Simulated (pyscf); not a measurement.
Single points on ωB97X-D3(BJ)/def2-SVP structures (PySCF, gas phase).

Problem. Estimate by transition-state theory the rate constant of H₂N–Cr(=O)(=O)–Cl + HCl -> O=Cr(=O)(Cl)–Cl + NH₃ (singlet surface; Cr–N, Cl–H broken, Cl–Cr, H–N formed) at 600 K, with ωB97M-D3(BJ)/def2-TZVP energies (ideal gas, 1 atm, RRHO with modes under 100 cm⁻¹ raised to 100, one conformer, R ln 2 for chiral ones without a mode under 150 cm⁻¹; no tunnelling).

Solution. The electronic barrier is 15.3 kcal/mol and the thermal terms add +19.7, so ΔG‡ = 35.0 kcal/mol. With k_BT/h = 1.25e+13 s⁻¹ and RT = 1.192 kcal/mol, and a volume of 8.18e-20 cm³ per molecule at 1 atm, k = 1.8e-19 cm³ molecule⁻¹ s⁻¹. Wigner's tunnelling factor for 843i cm⁻¹ would be 1.17. A shift of 1 kcal/mol in the barrier changes k by a factor 2.3. On the reactant side the descent ends in a complex (not fully relaxed), 5.1 kcal/mol under the separated species and 18.2 kcal/mol under the saddle at ωB97X-D3(BJ)/def2-TZVP. On the product side the descent ends in an adduct with a Cr–N contact, 11.7 kcal/mol under the separated species and 32.0 kcal/mol under the saddle at ωB97X-D3(BJ)/def2-TZVP. What is counted as broken (Cr–N) persists as a longer contact in the product adduct; parting that adduct is a step of its own. At ωB97X-D3(BJ) the barrier from the zero used here is 13.1 kcal/mol. This is the saddle that the search found; another between the same sides may lie lower.
